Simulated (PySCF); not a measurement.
**C2H5O− (ethanolate) at 4 levels**

Aim: a comparison of 4 runs (HF/STO-3G, HF/3-21G, B3LYP/6-31G*, SCS-MP2/def2-SVPD) of C2H5O− (ethanolate). Input form: a Python script.

Program for the calculation: PySCF 2.14.0.

## Step 1: The structure to begin with

C2H5O−: 8 atoms, total charge -1, spin state singlet. As SMILES, `CC[O-]`. The coordinates come from a GFN2-xTB relaxation.

Bond lengths: C1–C2 1.579 Å, C2–O3 1.295 Å, C1–H4 1.094 Å, C1–H5 1.090 Å, C1–H6 1.090 Å, C2–H7 1.162 Å, C2–H8 1.162 Å. Some angles: C1–C2–O3 116.1°, C1–C2–H7 103.6°, C1–C2–H8 103.6°, O3–C2–H7 114.7°, O3–C2–H8 114.7°, C2–C1–H4 111.2°, C2–C1–H5 109.6°, C2–C1–H6 109.6°, H7–C2–H8 102.5°, H4–C1–H5 109.1°.

## Step 2: A single-point energy at HF/STO-3G (run 1)

job.py

```python
from pyscf import gto, scf

system = gto.M(
    atom='''
C     -0.843347     1.122932    -0.497981
C      0.902665    -1.078391     0.505785
O      3.203709    -0.458977     1.064029
H     -2.748985     0.436432    -0.911131
H     -0.029404     1.920793    -2.212737
H     -0.957090     2.613113     0.918558
H      0.719230    -2.628118    -1.038405
H     -0.246760    -1.927823     2.171862
''',
    verbose=3,
    charge=-1,
    max_memory=1860,
    basis='sto-3g',
    unit='bohr',
    spin=0,
)

mf = scf.RHF(system)
mf.conv_tol = 1e-10
mf.kernel()
if not mf.converged:
    mf = mf.newton().run(mf.mo_coeff, mf.mo_occ)

e_final = mf.e_tot
print('E(%s) = %.9f' % ('HF', e_final))
```

On the command line:

```sh
$ OMP_NUM_THREADS=1 python job.py
```

What it wrote:

```text
converged SCF energy = -151.289912360371
E(HF) = -151.289912360
```

Wall time 0.68 s (1 thread of Arm Neoverse V1, shared host); peak memory 0.099 GiB.

## Step 3: The energy at HF/3-21G (run 2)

geometry.xyz

```xyz
8
C2H5O
C     -0.446280     0.594230    -0.263520
C      0.477670    -0.570660     0.267650
O      1.695330    -0.242880     0.563060
H     -1.454700     0.230950    -0.482150
H     -0.015560     1.016440    -1.170930
H     -0.506470     1.382800     0.486080
H      0.380600    -1.390740    -0.549500
H     -0.130580    -1.020160     1.149300
```

calc.py

```python
# CC[O-]
from pyscf import gto, scf

mol = gto.M(
    atom='geometry.xyz',
    max_memory=1860,
    charge=-1,
    basis='3-21g',
    verbose=3,
)

mf = scf.RHF(mol)
mf.conv_tol = 1e-10
mf.kernel()
if not mf.converged:
    mf = mf.newton().run(mf.mo_coeff, mf.mo_occ)

e_final = mf.e_tot
print('Final energy', e_final)
```

On the command line:

```sh
$ OMP_NUM_THREADS=1 python calc.py
```

What it wrote:

```text
converged SCF energy = -152.551857117819
Final energy -152.55185711781854
```

Wall time 0.7 s (1 thread of Arm Neoverse V1, shared host); peak memory 0.1 GiB.

Run 3 isn't shown in full; the table further down has it.

## Step 4: The energy at SCS-MP2/def2-SVPD (run 4)

mol.xyz

```xyz
8

C     -0.446280     0.594230    -0.263520
C      0.477670    -0.570660     0.267650
O      1.695330    -0.242880     0.563060
H     -1.454700     0.230950    -0.482150
H     -0.015560     1.016440    -1.170930
H     -0.506470     1.382800     0.486080
H      0.380600    -1.390740    -0.549500
H     -0.130580    -1.020160     1.149300
```

calc.py

```python
from pyscf import gto, mp

mol = gto.M(
    atom='mol.xyz',
    charge=-1,
    basis='def2-svpd',
    spin=0,
    verbose=4,
    max_memory=1860,
)

myscf = mol.RHF()
myscf.conv_tol = 1e-10
myscf.kernel()
if not myscf.converged:
    myscf = myscf.newton().run(myscf.mo_coeff, myscf.mo_occ)

pt = mp.MP2(myscf, frozen=3).run()
e_final = myscf.e_tot + 1.2 * pt.e_corr_os + pt.e_corr_ss / 3
print(f'total energy: {e_final:.8f} hartree')
```

On the command line:

```sh
$ OMP_NUM_THREADS=1 python calc.py
```

What it wrote:

```text
PySCF version 2.14.0

[... 64 lines left out ...]
converged SCF energy = -153.345235921785
[... 1 line left out ...]
******** <class 'pyscf.mp.mp2.RMP2'> ********
nocc = 10, nmo = 100
frozen orbitals 3
E(RMP2) = -153.866327839257  E_corr = -0.521091917472054
E(SCS-RMP2) = -153.859773359579  E_corr = -0.514537437794209
E_corr(same-spin) = -0.127814842121833
E_corr(oppo-spin) = -0.39327707535022
total energy: -153.85977336 hartree
```

It took 2.7 s on 1 thread of Arm Neoverse V1, shared host; peak memory 0.27 GiB.

## Step 5: The series

```csv
run,level,integration grid,frozen core orbitals,energy (Eh),HOMO energy (eV),LUMO energy (eV),HOMO–LUMO gap (eV),wall time
1,HF/STO-3G,–,–,-151.289912,3.78,24.40,20.62,0.68 s
2,HF/3-21G,–,–,-152.551857,-1.40,12.92,14.32,0.7 s
3,B3LYP/6-31G* (spherical functions),5,–,-154.392582,1.98,8.20,6.22,9.3 s
4,SCS-MP2/def2-SVPD,–,3,-153.859773,-3.05,6.90,9.95,2.7 s
```

## Step 6: Outcome

```
                                                    quantity          value
                                         run 4: total energy  -153.85977 Eh
                  run 4: HOMO energy (Hartree–Fock orbitals)       -3.05 eV
                  run 4: LUMO energy (Hartree–Fock orbitals)        6.90 eV
run 4: HOMO–LUMO gap (to an unbound level, set by the basis)        9.95 eV
          run 4: correlation energy (3 core orbitals frozen)     -514.5 mEh
```

**Reading.** Over runs 1, 2, 3 the HOMO–LUMO gap runs from 6.22 eV (B3LYP/6-31G*) to 20.62 eV (HF/STO-3G). The two ends differ in method and basis. The empty levels of an anion lie above zero and hang on the basis. In runs 1, 3 the HOMO lies above zero, so the outermost electron may be held by the basis alone. In run 1 the basis is minimal, so the values are rough. All runs together took 13 s, the longest 9.3 s.
